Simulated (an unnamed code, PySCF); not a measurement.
Molecule: sum formula BNH (charge 0, doublet). It need not be the lowest isomer of its formula. SMILES: [B]=N
Coordinates optimised at B3LYP-D3(BJ)/def2-TZVP (unnamed code):
```xyz
3

B      0.0000     0.0000    -0.8356
N      0.0000     0.0000     0.3981
H      0.0000     0.0000     1.3912
```
Charge 0, spin multiplicity 2.


Property: enthalpy of formation at 298 K (from the atomisation energy, B3LYP-D3(BJ)/def2-TZVP harmonic zero-point and thermal terms from PySCF, and the atoms' enthalpies of formation in the G2/97 table, which holds older values for B and Si; no spin-orbit terms, and no core term in the frozen-core levels), in kJ/mol. Cores are frozen in the correlated levels unless marked. UHF or UKS for open shells. No spin-orbit coupling. No relativistic terms. The coupled-cluster limit lacks core correlation, which all-electron functionals hold. CBS marks a two-point X^-3 extrapolation of the correlation energy; Hartree-Fock from the larger set.

| level | program | enthalpy of formation at 298 K (kJ/mol) |
|---|---|---|
| PBE0/6-31G* | unnamed code | 315.0 |
| B2GP-PLYP/def2-TZVPD | unnamed code | 310.2 |
| RPA@PBE/cc-pVTZ | unnamed code | 399.2 |
| MP2/CBS(aug-cc-pVTZ,aug-cc-pVQZ) | unnamed code | 271.1 |

What does CCSD(T)/CBS(aug-cc-pVTZ,aug-cc-pVQZ) (unnamed code) give?

311.5 kJ/mol
